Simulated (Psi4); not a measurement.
**B2PLYP/cc-pVDZ (density fitting for correlation) run of C3H2N2 (malononitrile)**

What is the vertical ionisation energy of C3H2N2 (malononitrile) at B2PLYP/cc-pVDZ (density fitting for correlation)? The job is set up through a QCSchema input.

Program for the calculation: Psi4 1.11.

### 1 The system as given

C3H2N2: 7 atoms, total charge 0, spin state singlet. As SMILES, `N#CCC#N`. The coordinates come from a PBE0-D4/def2-TZVP relaxation.

Bond lengths: N1–C2 1.147 Å, C2–C3 1.458 Å, C3–C4 1.458 Å, C4–N5 1.147 Å, C3–H6 1.094 Å, C3–H7 1.094 Å. Angles: N1–C2–C3 178.6°, C2–C3–C4 112.8°, C3–C4–N5 178.6°, C2–C3–H6 109.1°, C2–C3–H7 109.1°, C4–C3–H6 109.1°, C4–C3–H7 109.1°, H6–C3–H7 107.4°.

### 2 The energy at B2PLYP/cc-pVDZ (density fitting for correlation)

input.json reads:

```json
{
 "schema_name": "qcschema_input",
 "schema_version": 1,
 "molecule": {
  "schema_name": "qcschema_molecule",
  "schema_version": 2,
  "symbols": ["N", "C", "C", "C", "N", "H", "H"],
  "geometry": [-1.1067181, -4.19808328, 1.24325082, -0.73916637, -2.08916782, 0.89871595, -0.30725057, 0.60433441, 0.51479919, 1.2247504, 1.13387347, -1.71263989, 2.42699416, 1.60107046, -3.45553429, 0.6313386, 1.38488579, 2.18406987, -2.12996701, 1.56308696, 0.32730056],
  "molecular_charge": 0,
  "molecular_multiplicity": 1,
  "fix_symmetry": "c1",
  "fix_com": true,
  "fix_orientation": true
 },
 "driver": "energy",
 "model": {
  "method": "b2plyp",
  "basis": "cc-pVDZ"
 },
 "keywords": {
  "reference": "rks",
  "puream": true,
  "e_convergence": 1e-09,
  "d_convergence": 1e-08,
  "scf_type": "pk",
  "dft_radial_points": 99,
  "dft_spherical_points": 590,
  "num_frozen_docc": 5
 }
}
```

The run is started by

```console
$ psi4 --qcschema input.json -n 1 --memory 2200MB
```

stdout:

```text
[...]
  Running in c1 symmetry.
[...]
  Nuclear repulsion =  125.494772572845463
[...]
  Multiplicity = 1
[...]
  Nalpha       = 17
  Nbeta        = 17
[...]
    Number of basis functions: 80
[...]
   @RKS iter   1:  -224.37118842326350   -8.41498e-01   7.40938e-03 DIIS/ADIIS
[...]
   @RKS iter  12:  -224.54592340136858   -3.80851e-12   4.72049e-09 DIIS
[...]
    Orbital Energies [Eh]
    ---------------------
    Doubly Occupied:
       1A    -14.883392     2A    -14.883389     3A    -10.746708
       4A    -10.700326     5A    -10.700306     6A     -1.080155
       7A     -1.067155     8A     -0.956370     9A     -0.680751
      10A     -0.625763    11A     -0.595765    12A     -0.474674
      13A     -0.469909    14A     -0.430052    15A     -0.426335
      16A     -0.415815    17A     -0.406106
[...]
  @RKS Final Energy:  -224.54592340136858
   => Energetics <=
    Nuclear Repulsion Energy =            125.4947725728454628
    One-Electron Energy =                -550.4072818250899672
    Two-Electron Energy =                 215.0693635434320186
    DFT Exchange-Correlation Energy =     -14.7027776925561167
    Empirical Dispersion Energy =           0.0000000000000000
    VV10 Nonlocal Energy =                  0.0000000000000000
    Total Energy =                       -224.5459234013685830
[...]
 Multipole Moments:
 ------------------------------------------------------------------------------------
     Multipole            Electronic (a.u.)      Nuclear  (a.u.)        Total (a.u.)
 ------------------------------------------------------------------------------------
 L = 1.  Multiply by 2.5417464519 to convert [e a0] to [Debye]
 Dipole X            :         -9.3445553            8.8133048           -0.5312505
 Dipole Y            :         18.3818511          -17.3368766            1.0449745
 Dipole Z            :         15.6595293          -14.7693624            0.8901670
 Magnitude           :                                                    1.4719362
[...]
```

The result, in JSON:

```text
{
 "driver": "energy",
 "model": {
  "method": "b2plyp",
  "basis": "cc-pVDZ"
 },
 "success": true,
 "return_result": -224.7786657188896,
 "properties": {
  "calcinfo_nbasis": 80,
  "calcinfo_nmo": 80,
  "calcinfo_nalpha": 17,
  "calcinfo_nbeta": 17,
  "calcinfo_natom": 7,
  "nuclear_repulsion_energy": 125.49477257284546,
  "return_energy": -224.7786657188896,
  "scf_one_electron_energy": -550.40728182509,
  "scf_two_electron_energy": 215.06936354343202,
  "scf_xc_energy": -14.702777692556117,
  "scf_dipole_moment": [-0.531250515196767, 1.0449745171822151, 0.8901669734363331],
  "scf_total_energy": -224.54592340136858,
  "scf_iterations": 12
 }
}
```

Wall time 19 s (1 thread of AMD EPYC 7R43 (Zen 3), shared host); peak memory 1.1 GiB.

### 3 The doublet cation, same level

c3h2n2.json reads:

```json
{
 "schema_name": "qcschema_input",
 "schema_version": 1,
 "molecule": {
  "schema_name": "qcschema_molecule",
  "schema_version": 2,
  "symbols": ["N", "C", "C", "C", "N", "H", "H"],
  "geometry": [-1.1067181, -4.19808328, 1.24325082, -0.73916637, -2.08916782, 0.89871595, -0.30725057, 0.60433441, 0.51479919, 1.2247504, 1.13387347, -1.71263989, 2.42699416, 1.60107046, -3.45553429, 0.6313386, 1.38488579, 2.18406987, -2.12996701, 1.56308696, 0.32730056],
  "molecular_charge": 1,
  "molecular_multiplicity": 2,
  "fix_symmetry": "c1",
  "fix_com": true,
  "fix_orientation": true
 },
 "driver": "energy",
 "model": {
  "method": "b2plyp",
  "basis": "cc-pVDZ"
 },
 "keywords": {
  "reference": "uks",
  "puream": true,
  "e_convergence": 1e-09,
  "d_convergence": 1e-08,
  "scf_type": "pk",
  "dft_radial_points": 99,
  "dft_spherical_points": 590,
  "num_frozen_docc": 5,
  "maxiter": 100
 }
}
```

The run is started by

```console
$ psi4 --qcschema c3h2n2.json -n 1 --memory 2200MB
```

stdout:

```text
[...]
  Running in c1 symmetry.
[...]
  Nuclear repulsion =  125.494772572845463
[...]
  Multiplicity = 2
[...]
  Nalpha       = 17
  Nbeta        = 16
[...]
    Number of basis functions: 80
[...]
   @UKS iter   1:  -223.97943008522557   -4.49740e-01   5.64974e-03 ADIIS/DIIS
[...]
   @UKS iter  17:  -224.09551795778398   -4.17799e-12   7.23942e-09 DIIS
[...]
   @S^2 Observed:                7.764037709E-01
[...]
    Orbital Energies [Eh]
    ---------------------
    Alpha Occupied:
       1A    -15.173142     2A    -15.173134     3A    -10.999447
       4A    -10.979643     5A    -10.979620     6A     -1.369642
       7A     -1.361569     8A     -1.216365     9A     -0.936942
      10A     -0.877715    11A     -0.851508    12A     -0.735791
      13A     -0.731003    14A     -0.718630    15A     -0.692355
      16A     -0.691020    17A     -0.684028
    Alpha Virtual:
      18A     -0.197464    19A     -0.192465    20A     -0.171428
      21A     -0.149975    22A     -0.126555    23A     -0.046549
      24A     -0.025292    25A      0.022225    26A      0.096176
[...]
  @UKS Final Energy:  -224.09551795778398
   => Energetics <=
    Nuclear Repulsion Energy =            125.4947725728454628
    One-Electron Energy =                -541.3639894681602982
    Two-Electron Energy =                 206.2975235430677685
    DFT Exchange-Correlation Energy =     -14.5238246055369231
    Empirical Dispersion Energy =           0.0000000000000000
    VV10 Nonlocal Energy =                  0.0000000000000000
    Total Energy =                       -224.0955179577839829
[...]
 Multipole Moments:
 ------------------------------------------------------------------------------------
     Multipole            Electronic (a.u.)      Nuclear  (a.u.)        Total (a.u.)
 ------------------------------------------------------------------------------------
 L = 1.  Multiply by 2.5417464519 to convert [e a0] to [Debye]
 Dipole X            :         -9.0747225            8.8133048           -0.2614177
 Dipole Y            :         17.8511629          -17.3368766            0.5142863
 Dipole Z            :         15.2073518          -14.7693624            0.4379895
 Magnitude           :                                                    0.7243372
[...]
```

The result, in JSON:

```text
{
 "driver": "energy",
 "model": {
  "method": "b2plyp",
  "basis": "cc-pVDZ"
 },
 "success": true,
 "return_result": -224.3201878676364,
 "properties": {
  "calcinfo_nbasis": 80,
  "calcinfo_nmo": 80,
  "calcinfo_nalpha": 17,
  "calcinfo_nbeta": 16,
  "calcinfo_natom": 7,
  "nuclear_repulsion_energy": 125.49477257284546,
  "return_energy": -224.3201878676364,
  "scf_one_electron_energy": -541.3639894681603,
  "scf_two_electron_energy": 206.29752354306777,
  "scf_xc_energy": -14.523824605536923,
  "scf_dipole_moment": [-0.26141772000387853, 0.5142863178151948, 0.43798945366454234],
  "scf_total_energy": -224.09551795778398,
  "scf_iterations": 17
 }
}
```

It took 38 s on 1 thread of AMD EPYC 7R43 (Zen 3), shared host; peak memory 1.1 GiB.

### 4 Results

At B2PLYP/cc-pVDZ (density fitting for correlation), 5 core orbitals frozen:

```
                                                                quantity          value
                                            singlet C3H2N2: total energy  -224.77867 Eh
                       singlet C3H2N2: HOMO energy (SCF part's orbitals)      -11.05 eV
                       singlet C3H2N2: LUMO energy (SCF part's orbitals)        1.35 eV
                     singlet C3H2N2: HOMO–LUMO gap (SCF part's orbitals)       12.40 eV
                                            doublet cation: total energy  -224.32019 Eh
doublet cation: HOMO energy (SCF part's orbitals) (highest over α and β)      -16.61 eV
 doublet cation: LUMO energy (SCF part's orbitals) (lowest over α and β)      -13.47 eV
                                                    doublet cation: ⟨S²⟩          0.776
                      vertical ionisation energy (to the doublet cation)      12.476 eV
```

In words: The vertical ionisation energy comes to 12.48 eV (1204 kJ/mol). The negative HOMO energy of the first species, 11.05 eV, lies 1.43 eV below that difference.
